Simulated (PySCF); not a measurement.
**C3H3N: core ionisation energies**

C3H3N.
SMILES with atom numbers: `[C-:1]#[N+:2][CH:3]=[CH2:4]`

Structure used (PBE0-D3(BJ)/def2-SVP), in Å, numbered top down from 1:
```
atom  x, y, z in Å
C1     0.245   -0.170    2.483
N2     0.182    0.089    1.337
C3     0.121    0.442    0.012
C4    -0.183   -0.418   -0.963
H5     0.342    1.495   -0.187
H6    -0.214   -0.073   -1.998
H7    -0.402   -1.466   -0.752
```

Method used: PySCF, delta-SCF UKS SCAN, pcX-2 on the ionised atom, pcseg-1 elsewhere, spin-free X2C. Vertical ΔSCF values, vacuum level as zero.

Q: Give the core binding energies atom by atom.

A: 
| atom(s) | bonded to | level | binding energy (eV) | above the level's lowest (eV) | count |
| --- | --- | --- | --- | --- | --- |
| C1 | N (triple bond) | C 1s | 292.15 | +0.96 | 1 |
| N2 | C (triple bond) and C | N 1s | 406.74 | 0.00 | 1 |
| C3 | N, C (double bond) and H | C 1s | 292.97 | +1.78 | 1 |
| C4 | C (double bond) and 2 H | C 1s | 291.19 | 0.00 | 1 |

Lowest listed C 1s: C4, bonded to C (double bond) and 2 H. Highest, 1.78 eV above it: C3, bonded to N, C (double bond) and H.

Q: Which effective nuclear charge Zeff reproduces each element's mean 1s value in the hydrogen-like formula E = 13.606 eV × Zeff²?

A: C (Z = 6): mean 292.1 eV, Zeff = 4.63, Z − Zeff = 1.37; N (Z = 7): mean 406.7 eV, Zeff = 5.47, Z − Zeff = 1.53. Means run over the listed sites, weighted by atom count.

Spin contamination (⟨S²⟩ against 0.75 for a pure doublet) is marked for C 1s of C1 (0.94), which makes this value less certain. Geometry: PBE0-D3(BJ)/def2-SVP; no solvent, vibrations or thermal averaging.

Run time: the PySCF run behind this (7 atoms in its input) took 14 s (wall time) on one thread of Arm Neoverse V1, with a peak memory of 0.45 GiB. The host was shared with other jobs, which can slow a run.
